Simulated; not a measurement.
The input:
Input:
```yaml
crystal:
  periodic: [false, false, false]
  atoms:
    - {symbol: Si, position_ang: [0.00000000, 0.00000000, 0.00000000]}
basis:
  gaussian:
    orbitals: aug-cc-pVDZ
hamiltonian:
  xc: hf
total_charge: 1
magnetization: {spin_polarized: false, initial_magnetization: 1}
```

### Question
Estimate the number of basis functions that the program with HF/aug-cc-pVDZ returns for this input.

### Answer
27
